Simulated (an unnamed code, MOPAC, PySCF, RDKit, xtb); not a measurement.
Complex: H2S (SMILES S) (first 3 atoms) with H2S (SMILES S); geometry from B3LYP-D3(BJ)/def2-TZVP, rigid monomers moved along the line of their centres of mass till S1···H5 is 3.12 Å.
(charge 0, multiplicity 1):
```xyz
6

S     -0.53155    -0.17018    -0.04666
H      0.13574     0.98160    -0.22418
H      0.51172    -0.91038    -0.45543
S      1.24177    -0.47570     4.03103
H      0.58796    -0.38398     2.85640
H      0.16123    -0.95352     4.66818
```

Interaction energies are E(AB) − E(A) − E(B) at the monomers' geometry in the complex; basis-set methods are counterpoise corrected. Rows marked so take none. RDKit's UFF carries no charges.

Cores are frozen in the correlated methods. CBS: X⁻³ extrapolation of the correlation energy, Hartree–Fock from the larger set. Rows in 3-21G, 6-31G*, LANL2DZ carry no dispersion term and start afresh at each structure (6-31G* with six Cartesian d functions). LANL2DZ brings its own core potentials from Na on. The state that AM1 reach isn't checked.

Run with the unnamed code with Gaussian orbitals; MOPAC for AM1 (differences of heats of formation); PySCF for 3-21G rows, 6-31G* rows, LANL2DZ rows; RDKit for the force fields; xtb for the GFN methods. Values without a source in brackets are computed.

```tsv
level	interaction energy (kcal/mol)
UFF	-0.43
GFN-FF	-1.47
AM1	-0.96
GFN2-xTB	-1.48
HF/3-21G (no counterpoise)	-1.34
HF/6-31G*	-0.62
B3LYP/LANL2DZ (no counterpoise)	-1.33
MP2/CBS(aug-cc-pV(T+d)Z, aug-cc-pV(Q+d)Z)	(withheld)
MP2/CBS(aug-cc-pV(T+d)Z, aug-cc-pV(Q+d)Z) + ΔCCSD(T)/aug-cc-pV(T+d)Z	-1.51
```

Problem. Some entries are withheld; supply them.

Solution. 
- MP2/CBS(aug-cc-pV(T+d)Z, aug-cc-pV(Q+d)Z), interaction energy (kcal/mol): -1.65
